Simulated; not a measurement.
Input file:

```yaml
crystal:
  periodic: [false, false, false]
  atoms:
    - {symbol: Ga, position_ang: [0.000000, -0.177541, 1.298000]}
    - {symbol: P, position_ang: [0.000000, 0.970946, -0.705002]}
    - {symbol: P, position_ang: [0.000000, -0.582598, -2.112914]}
    - {symbol: H, position_ang: [0.000000, 0.347362, -3.193620]}
basis:
  gaussian: {orbitals: cc-pVDZ}
total_charge: 1
magnetization: {spin_polarized: true, initial_magnetization: 3}
correlation: {method: bccd_t, electrons: outside_noble_gas}
scf: {lower_state_search: off}
output: {forces: true}
```

```sh
$ dft run in.yaml --threads 1 --pin off --events-out ev --progress --plain --max-ram 2393MiB
```

Log:

```
these checks for a lower state are left out or cut short: starts, cluster_reference, orbital_swaps, neighbouring_geometries, increment
753 factors; integrals over basis functions are off by at most 1.2e-3 eV
mean field evaluation 1: about -70881.8952 eV, gradient 1.4e1 eV
mean field evaluation 2: about -70881.9391 eV, gradient 1.4e1 eV
mean field evaluation 4: about -70884.1296 eV, gradient 2.4e0 eV
mean field evaluation 8: about -70884.3027 eV, gradient 3.2e-1 eV
mean field evaluation 16: about -70884.3137 eV, gradient 1.9e-6 eV
mean field -70885.08770730 eV, -2604.9789256050 hartree, gradient 5.5e-6 eV, S^2 3.824776; 1 other end points of the search recorded, 0 dependent functions left out
24 core orbitals not correlated: weight in the atoms' cores, before any rotation towards them, 0.997 or more for the frozen orbitals, at most 0.002 for the correlated occupied ones
reference -70885.08770730 eV, -2604.9789256050 hartree; 8, 5 occupied and 36, 39 virtual orbitals, 753 factors
second order -5.65836561 eV of doubles, -0.00000000 eV of singles
cycle   1  -6.52410253 eV  change   -8.7e-1 eV  update   9.1e-2
cycle   2  -6.88529290 eV  change   -3.6e-1 eV  update   4.1e-2
cycle   3  -6.92364791 eV  change   -3.8e-2 eV  update   1.9e-2
cycle   4  -6.91475607 eV  change    8.9e-3 eV  update   9.6e-3
cycle   5  -6.91346471 eV  change    1.3e-3 eV  update   5.1e-3
cycle   6  -6.91280730 eV  change    6.6e-4 eV  update   2.4e-3
cycle   7  -6.91300973 eV  change   -2.0e-4 eV  update   1.3e-3
cycle   8  -6.91345102 eV  change   -4.4e-4 eV  update   7.2e-4
cycle   9  -6.91341396 eV  change    3.7e-5 eV  update   4.7e-4
cycle  10  -6.91346904 eV  change   -5.5e-5 eV  update   2.9e-4
cycle  11  -6.91357218 eV  change   -1.0e-4 eV  update   1.4e-4
cycle  12  -6.91355583 eV  change    1.6e-5 eV  update   5.3e-5
cycle  13  -6.91355740 eV  change   -1.6e-6 eV  update   2.4e-5
cycle  14  -6.91354044 eV  change    1.7e-5 eV  update   1.1e-5
cycle  15  -6.91353882 eV  change    1.6e-6 eV  update   5.0e-6
cycle  16  -6.91353983 eV  change   -1.0e-6 eV  update   2.4e-6
cycle  17  -6.91354081 eV  change   -9.8e-7 eV  update   1.3e-6
cycle  18  -6.91354125 eV  change   -4.4e-7 eV  update   6.8e-7
cycle  19  -6.91354111 eV  change    1.4e-7 eV  update   3.4e-7
perturbative correction -0.26633477 eV, -0.0097876224 hartree
the calculation of the forces begins
mean field evaluation 32: about -70885.0505 eV, gradient 1.8e-1 eV
Total energy: -70892.26758318 eV, -2605.2427811770 hartree
Atom 0 at     0.000000    -0.177541     1.298000 Å, force     0.000000    -0.925095     1.865601 eV/Å
Atom 1 at     0.000000     0.970946    -0.705002 Å, force     0.000000     3.588866     0.761311 eV/Å
Atom 2 at     0.000000    -0.582598    -2.112914 Å, force     0.000000    -2.756935    -2.474541 eV/Å
Atom 3 at     0.000000     0.347362    -3.193620 Å, force    -0.000000     0.093163    -0.152371 eV/Å
Dipole moment:     0.000000     0.088984     0.139206 e Å
Checks for a lower state left out: starts, cluster_reference, orbital_swaps, neighbouring_geometries, increment
```

Forces (eV/Å):
```
Ga   0.000 -0.925  1.866
P    0.000  3.589  0.761
P    0.000 -2.757 -2.475
H    0.000  0.093 -0.152
```

Ran on 1 thread of Arm Neoverse V2, shared host: 13 s wall, 0.31 GiB peak host memory.
